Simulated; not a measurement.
Input for the program: R-CCSD(T)/aug-cc-pVDZ on CH2O2 (SMILES O=CO) with ghost functions, monomers drawn apart or pushed together.

Input:
```yaml
crystal:
  periodic: [false, false, false]
  atoms:
    - {symbol: O, position_ang: [-0.97646565, 0.67496835, 2.68739915]}
    - {symbol: C, position_ang: [-0.32281355, -0.05980185, 3.39217177]}
    - {symbol: O, position_ang: [0.71619323, -0.78425935, 3.00656193]}
    - {symbol: H, position_ang: [-0.52970634, -0.20791617, 4.45939227]}
    - {symbol: H, position_ang: [0.87146411, -0.62470915, 2.03857504]}
basis:
  gaussian:
    orbitals: aug-cc-pVDZ
    ghost_atoms:
      - {symbol: O, position_ang: [0.68714879, 0.14477863, 0.20756427]}
      - {symbol: H, position_ang: [0.35833907, -0.31763342, -0.57005566]}
      - {symbol: H, position_ang: [-0.07470795, 0.59903684, 0.61143557]}
magnetization: {spin_polarized: false}
correlation: {method: ccsd_t, electrons: outside_noble_gas}
scf: {lower_state_search: off}
```

Output:

```
WARN dft: RAYON_NUM_THREADS=1 ignored (pool sized by the plan → 1); use --threads N
Functional definition: HF
these checks for a lower state are left out or cut short: stability, starts, cluster_reference, orbital_swaps, neighbouring_geometries, increment
integrals: 0.24 GiB planned
1141 factors; integrals over basis functions are off by at most 8.2e-4 eV
mean field: 0.27 GiB planned
mean field evaluation 1: about -5134.3960 eV, gradient 3.9e1 eV
mean field evaluation 2: about -5134.3976 eV, gradient 3.9e1 eV
mean field evaluation 4: about -5137.3494 eV, gradient 3.5e0 eV
mean field evaluation 8: about -5137.3943 eV, gradient 4.2e-1 eV
mean field -5137.39596642 eV, -188.7958195139 hartree, gradient 1.2e-6 eV, S^2 0.000000; 0 other end points of the search recorded, 0 dependent functions left out
3 core orbitals not correlated
reference -5137.39596642 eV, -188.7958195139 hartree; 9, 9 occupied and 116, 116 virtual orbitals, 1141 factors
second order -14.42677231 eV of doubles, -0.00000000 eV of singles
coupled cluster: 0.71 GiB planned
cycle   1  -14.20113320 eV  change    2.3e-1 eV  update   1.0e-1
cycle   2  -14.60670458 eV  change   -4.1e-1 eV  update   3.2e-2
cycle   3  -14.71772691 eV  change   -1.1e-1 eV  update   1.7e-2
cycle   4  -14.70752089 eV  change    1.0e-2 eV  update   4.1e-3
cycle   5  -14.70499133 eV  change    2.5e-3 eV  update   1.8e-3
cycle   6  -14.70581694 eV  change   -8.3e-4 eV  update   5.4e-4
cycle   7  -14.70568284 eV  change    1.3e-4 eV  update   2.1e-4
cycle   8  -14.70553340 eV  change    1.5e-4 eV  update   7.2e-5
cycle   9  -14.70553957 eV  change   -6.2e-6 eV  update   3.0e-5
cycle  10  -14.70555533 eV  change   -1.6e-5 eV  update   1.2e-5
perturbative correction -0.52264913 eV, -0.0192070011 hartree
Total energy: -5152.62417088 eV, -189.3554457057 hartree
Checks for a lower state left out: stability, starts, cluster_reference, orbital_swaps, neighbouring_geometries, increment
```

The run converged.

Cost: about 15 core-seconds (a rough figure).
